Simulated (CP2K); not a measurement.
# HF/3-21G run of P4 (SMILES P12P3P1P23)

Aim: the vertical ionisation energy of P4 at HF/3-21G, from 2 runs. 

The results are computed with CP2K 2026.2.

10 further runs of the same task are left out: 6 that didn't finish, 4 set aside as unsound or not needed.

**1. The system as given**

P4: 4 atoms, total charge 0, spin state singlet. SMILES: `P12P3P1P23`. The coordinates come from a PBE0-D4/def2-TZVP relaxation.

Bond lengths: P1–P2 2.184 Å, P1–P3 2.184 Å, P2–P3 2.184 Å, P1–P4 2.184 Å, P2–P4 2.184 Å, P3–P4 2.184 Å. Some angles: P1–P2–P3 60.0°, P1–P2–P4 60.0°, P3–P2–P4 60.0°, P2–P1–P3 60.0°, P2–P1–P4 60.0°, P3–P1–P4 60.0°, P1–P3–P2 60.0°, P1–P3–P4 60.0°, P2–P3–P4 60.0°, P1–P4–P2 60.0°.

**2. A single-point energy at HF/3-21G**

The input, qs.inp:

```
&GLOBAL
 PROJECT qs
 RUN_TYPE ENERGY
 PRINT_LEVEL MEDIUM
&END GLOBAL
&FORCE_EVAL
 METHOD QS
 &DFT
  BASIS_SET_FILE_NAME ./3_21g.basis
  POTENTIAL_FILE_NAME POTENTIAL
  &QS
   METHOD GAPW
   EPS_DEFAULT 1.0E-10
  &END QS
  &MGRID
   CUTOFF 280
   REL_CUTOFF 50
   NGRIDS 4
  &END MGRID
  &POISSON
   PERIODIC NONE
   POISSON_SOLVER MULTIPOLE
  &END POISSON
  &SCF
   SCF_GUESS ATOMIC
   EPS_SCF 1.0E-07
   MAX_SCF 100
   ADDED_MOS 5
   &DIAGONALIZATION
    ALGORITHM STANDARD
   &END DIAGONALIZATION
   &MIXING
    METHOD DIRECT_P_MIXING
    ALPHA 0.4
   &END MIXING
  &END SCF
  &XC
   &XC_FUNCTIONAL NONE
   &END XC_FUNCTIONAL
   &HF
    FRACTION 1
    &SCREENING
     EPS_SCHWARZ 1.0E-10
    &END SCREENING
    &MEMORY
     MAX_MEMORY 1050
    &END MEMORY
   &END HF
  &END XC
  &PRINT
   &MOMENTS
    PERIODIC F
    REFERENCE COM
    MAX_MOMENT 1
   &END MOMENTS
   &MO ON
    ENERGIES T
    OCCUPATION_NUMBERS T
    NDIGITS 6
    &EACH
     QS_SCF 0
    &END EACH
    ADD_LAST NUMERIC
   &END MO
   &LOWDIN ON
   &END LOWDIN
   &HIRSHFELD OFF
   &END HIRSHFELD
  &END PRINT
 &END DFT
 &SUBSYS
  &CELL
   ABC 9 9.2 8.9
   PERIODIC NONE
  &END CELL
  &COORD
   SCALED T
   P    0.38779444   0.48966304   0.60501124
   P    0.61220556   0.51246739   0.51470787
   P    0.44777222   0.38186957   0.39498876
   P    0.42553889   0.61813043   0.40224719
  &END COORD
  &KIND P
   BASIS_SET 3-21G
   POTENTIAL ALL
   LEBEDEV_GRID 194
   RADIAL_GRID 100
  &END KIND
 &END SUBSYS
&END FORCE_EVAL
```

Command:

```sh
$ OMP_NUM_THREADS=1 cp2k.psmp qs.inp > qs.out
```

Output:

```text
CP2K| version string:                                       CP2K version 2026.2
 CP2K| Input file name                                                    qs.inp

 GLOBAL| Basis set file name                                       ./3_21g.basis
 GLOBAL| Potential file name                                           POTENTIAL
 GLOBAL| Coordinate file name                                      __STD_INPUT__
 GLOBAL| Method name                                                        CP2K
 GLOBAL| Project name                                                         qs
 GLOBAL| Run type                                                         ENERGY
 GLOBAL| FFT library                                                       FFTW3
 GLOBAL| Diagonalization library                                       ScaLAPACK
 GLOBAL| Global print level                                               MEDIUM
 GLOBAL| Total number of message passing processes                             1
 GLOBAL| Number of threads for this process                                    1
 GLOBAL| CPU model name                                                  UNKNOWN

 CELL| Volume [angstrom^3]:                                           736.920000
 CELL| Vector a [angstrom]:       9.000     0.000     0.000   |a| =     9.000000
 CELL| Vector b [angstrom]:       0.000     9.200     0.000   |b| =     9.200000
 CELL| Vector c [angstrom]:       0.000     0.000     8.900   |c| =     8.900000
 CELL| Angle (b,c), alpha [degree]:                                    90.000000
 CELL| Angle (a,c), beta  [degree]:                                    90.000000
 CELL| Angle (a,b), gamma [degree]:                                    90.000000
 CELL| Numerically orthorhombic:                                             YES
 CELL| Periodicity                                                          NONE

 GENERATE|  Preliminary Number of Bonds generated:                             0
 GENERATE|  Achieved consistency in connectivity generation.

 PW_GRID| Information for grid number                                          1
 PW_GRID| Cutoff [a.u.]                                                     37.6
 PW_GRID| spherical cutoff:                                                   NO
 PW_GRID|   Bounds   1              0      49                Points:          50
 PW_GRID|   Bounds   2              0      49                Points:          50
 PW_GRID|   Bounds   3              0      49                Points:          50
 PW_GRID| Volume element (a.u.^3)  0.3978E-01     Volume (a.u.^3)      4972.9827
 PW_GRID| Grid span                                                    HALFSPACE

 DFT| Spin restricted Kohn-Sham (RKS) calculation                            RKS
 DFT| Multiplicity                                                             1
 DFT| Number of spin states                                                    1
 DFT| Charge                                                                   0
 DFT| Self-interaction correction (SIC)                                       NO
 DFT| Cutoffs: density                                              1.000000E-10
 DFT|          gradient                                             1.000000E-10
 DFT|          tau                                                  1.000000E-10
 DFT|          cutoff_smoothing_range                               0.000000E+00
 DFT| XC density smoothing                                                  NONE
 DFT| XC derivatives                                                          PW

 FUNCTIONAL| NO EXCHANGE-CORRELATION FUNCTIONAL USED.

 QS| Method:                                                                GAPW
 QS| Density plane wave grid type                        NON-SPHERICAL FULLSPACE
 QS| Number of grid levels:                                                    4
 QS| Density cutoff [a.u.]:                                                140.0
 QS| Multi grid cutoff [a.u.]: 1) grid level                               140.0
 QS|                           2) grid level                                46.7
 QS|                           3) grid level                                15.6
 QS|                           4) grid level                                 5.2
 QS| Grid level progression factor:                                          3.0
 QS| Relative density cutoff [a.u.]:                                        25.0
 QS| Interaction thresholds: eps_pgf_orb:                                1.0E-05
 QS|                         eps_filter_matrix:                          0.0E+00
 QS|                         eps_core_charge:                            1.0E-12
 QS|                         eps_rho_gspace:                             1.0E-10
 QS|                         eps_rho_rspace:                             1.0E-10
 QS|                         eps_gvg_rspace:                             1.0E-05
 QS|                         eps_ppl:                                    1.0E-02
 QS|                         eps_ppnl:                                   1.0E-07
 QS| GAPW|      One center basis from orbital basis primitives
 QS| GAPW|                   eps_fit:                                    1.0E-04
 QS| GAPW|                   eps_iso:                                    1.0E-12
 QS| GAPW|                   eps_svd:                                    1.0E-08
 QS| GAPW|                   eps_cpc:                                    1.0E-10
 QS| GAPW|   atom-r-grid: quadrature:                                     GC_LOG
 QS| GAPW|      atom-s-grid:  max l :                                          2
 QS| GAPW|      max_l_rho0 :                                                   2

 ATOMIC KIND INFORMATION
[... 120 lines left out ...]
  Step     Update method      Time    Convergence         Total energy    Change
[... 1 line left out ...]
  Decoupling Energy:                                              -0.0000000135
[... 2 lines left out ...]
  Decoupling Energy:                                               0.0000000045
[... 1 line left out ...]
  Decoupling Energy:                                               0.0000000056
[... 1 line left out ...]
  Decoupling Energy:                                              -0.0000000018
[... 1 line left out ...]
  Decoupling Energy:                                              -0.0000000091
[... 1 line left out ...]
  Decoupling Energy:                                              -0.0000000146
[... 1 line left out ...]
  Decoupling Energy:                                              -0.0000000183
[... 1 line left out ...]
  Decoupling Energy:                                              -0.0000000277
[... 1 line left out ...]
  Decoupling Energy:                                              -0.0000000265
[... 1 line left out ...]
  Decoupling Energy:                                              -0.0000000271
[... 1 line left out ...]
  Decoupling Energy:                                              -0.0000000271
[... 1 line left out ...]
  Decoupling Energy:                                              -0.0000000270
[... 1 line left out ...]
  Decoupling Energy:                                              -0.0000000271
[... 1 line left out ...]
  Decoupling Energy:                                              -0.0000000270
[... 1 line left out ...]
  Decoupling Energy:                                              -0.0000000271
[... 1 line left out ...]
  Decoupling Energy:                                              -0.0000000271
[... 2 lines left out ...]
  *** SCF run converged in    16 steps ***

  Electronic density on regular grids:        -37.1517620675       22.8482379325
  Core density on regular grids:               60.0000000000        0.0000000000
  Hard and soft densities (Lebedev):          -63.0254579985      -40.1772185787
  Total Rho_soft + Rho1_hard - Rho1_soft      -60.0000014873
  Total charge density (r-space):              -0.0000014873
  Total Rho_soft + Rho0_soft (g-space):        -0.0000018662

  Overlap energy of the core charge distribution:               0.00000000376610
  Self energy of the core charge distribution:               -590.43095952672184
  Core Hamiltonian energy:                                   -767.74130454349006
  Hartree energy:                                              96.23426991217198
  Exchange-correlation energy:                                  0.00000000000000
  Hartree-Fock Exchange energy:                               -90.49510454922066

  GAPW| Exc from hard and soft atomic rho1:                     0.00000000000000
  GAPW| local Eh = 1 center integrals:                         -3.46545804315430

  Total energy:                                             -1355.89855674664864

 MO| EIGENVALUES AND OCCUPATION NUMBERS
 MO|
 MO|  Index      Eigenvalue [a.u.]        Eigenvalue [eV]             Occupation
 MO|      1             -79.435111           -2161.539304               2.000000
 MO|      2             -79.435097           -2161.538907               2.000000
 MO|      3             -79.435040           -2161.537355               2.000000
[... 31 lines of this table left out ...]
 MO|     35               0.092276               2.510948               0.000000
 MO| Sum:                                                              60.000000
 MO| E(Fermi):           -0.380581 a.u.        -10.356144 eV
 MO| Band gap:            0.460070 a.u.         12.519129 eV

 !-----------------------------------------------------------------------------!
                     Mulliken Population Analysis

 #  Atom  Element  Kind  Atomic population                           Net charge
       1     P        1         14.999037                              0.000963
       2     P        1         15.004202                             -0.004202
       3     P        1         14.998650                              0.001350
       4     P        1         14.998111                              0.001889
 # Total charge                             60.000000                 -0.000000

 !-----------------------------------------------------------------------------!

 LOWDIN POPULATION ANALYSIS

 #  Atom  Element  Kind  Atomic population                           Net charge
       1     P        1         14.999252                              0.000748
       2     P        1         15.003279                             -0.003279
       3     P        1         14.998945                              0.001055
       4     P        1         14.998523                              0.001477
 # Total charge                             60.000000                 -0.000000

 ELECTRIC/MAGNETIC MOMENTS
  Reference Point [Bohr]              7.96510116      8.70199985      8.06010716
  Charges
    Electronic=    -60.00000000    Core=    60.00000000    Total=    -0.00000000
  Dipoles are based on the traditional operator.
  Dipole moment [Debye]
    X= -0.4585607E-01 Y=  0.3464779E-03 Z= -0.1664576E-01  Total=      0.0487850

 ENERGY| Total FORCE_EVAL ( QS ) energy [hartree]          -1355.898556746648637

 MEMORY| Estimated peak process memory [MiB]                                 420

 -------------------------------------------------------------------------------
 ----                             MULTIGRID INFO                            ----
 -------------------------------------------------------------------------------
 count for grid        1:            891          cutoff [a.u.]          140.00
 count for grid        2:            138          cutoff [a.u.]           46.67
 count for grid        3:             86          cutoff [a.u.]           15.56
 count for grid        4:              8          cutoff [a.u.]            5.19
 total gridlevel count  :           1123

 -------------------------------------------------------------------------------
 -                                                                             -
 -                                T I M I N G                                  -
 -                                                                             -
 -------------------------------------------------------------------------------
 SUBROUTINE                       CALLS  ASD         SELF TIME        TOTAL TIME
                                MAXIMUM       AVERAGE  MAXIMUM  AVERAGE  MAXIMUM
 CP2K                                 1  1.0    0.010    0.010    3.226    3.226
 qs_energies                          1  2.0    0.000    0.000    3.044    3.044
 scf_env_do_scf                       1  3.0    0.000    0.000    2.954    2.954
 scf_env_do_scf_inner_loop           16  4.0    0.001    0.001    2.954    2.954
 qs_ks_update_qs_env                 16  5.0    0.000    0.000    2.133    2.133
 rebuild_ks_matrix                   16  6.0    0.000    0.000    2.132    2.132
 qs_ks_build_kohn_sham_matrix        16  7.0    0.002    0.002    2.132    2.132
 fft_wrap_pw1pw2                    181  9.3    0.002    0.002    1.771    1.771
 fft_wrap_pw1pw2_140                 82 10.2    0.019    0.019    1.660    1.660
 fft3d_s                            182 11.3    1.074    1.074    1.081    1.081
 qs_rho_update_rho_low               17  5.0    0.000    0.000    0.875    0.875
 calculate_rho_elec                  17  6.0    0.043    0.043    0.872    0.872
 density_rs2pw                       17  7.0    0.001    0.001    0.770    0.770
 sum_up_and_integrate                16  8.0    0.000    0.000    0.538    0.538
 integrate_v_rspace                  16  9.0    0.000    0.000    0.538    0.538
 -------------------------------------------------------------------------------

 -------------------------------------------------------------------------------
```

Wall time 3.6 s (1 thread of Arm Neoverse V2, shared host); peak memory 0.41 GiB.

(Part 1 of 2 ends here.)
